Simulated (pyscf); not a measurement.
PySCF, gas phase, ωB97X-D3(BJ)/def2-SVP geometries.

### Question
For H₃C–CH₂–N(CH₂–CH₃)–Ti(NH₂)(NH₂)–N(CH₂–CH₃)–CH₂–CH₃ + ammonia (NH₃) → H₃C–CH₂–N(CH₂–CH₃)–Ti(NH₂)(NH₂)–NH₂ + H₃C–CH₂–NH–CH₂–CH₃, a four-centre exchange (singlet surface; N–Ti, H–N broken, N–Ti, H–N formed), PBE/def2-TZVP gives ΔE‡ = 12.1 kcal/mol and ΔE = -3.2 kcal/mol (zero: the separated reactants). In which direction and how far do PBE0-D3(BJ)/def2-TZVP, M06-2X/def2-TZVP, ωB97M-D3(BJ)/def2-TZVP move these?

### Answer
PBE0-D3(BJ): ΔE‡ = 8.5 kcal/mol, ΔE = +1.0 kcal/mol; M06-2X: ΔE‡ = 6.6 kcal/mol, ΔE = -0.3 kcal/mol; ωB97M-D3(BJ): ΔE‡ = 9.3 kcal/mol, ΔE = +0.2 kcal/mol. PBE's barrier lies over all of them, by 2.8 to 5.5 kcal/mol. Its reaction energy lies under all of them, by 2.9 to 4.2 kcal/mol. On the reactant side the descent ends in an adduct with a N–Ti contact, 11.9 kcal/mol under the separated species and 21.0 kcal/mol under the saddle at ωB97X-D3(BJ)/def2-TZVP. On the product side the descent ends in an adduct with a N–Ti contact (not fully relaxed), 9.0 kcal/mol under the separated species and 15.9 kcal/mol under the saddle at ωB97X-D3(BJ)/def2-TZVP. What is counted as formed (N–Ti) is already present as a longer contact in the reactant adduct; forming that adduct is a step of its own. What is counted as broken (N–Ti) persists as a longer contact in the product adduct; parting that adduct is a step of its own. H₃C–CH₂–NH–CH₂–CH₃ lies 6.7 kcal/mol over its isomer H₃C–CH(CH₃)–CH₂–NH₂ (electronic energy, ωB97M-D3(BJ)/def2-TZVP). One saddle was located; it need not be the lowest between these sides.
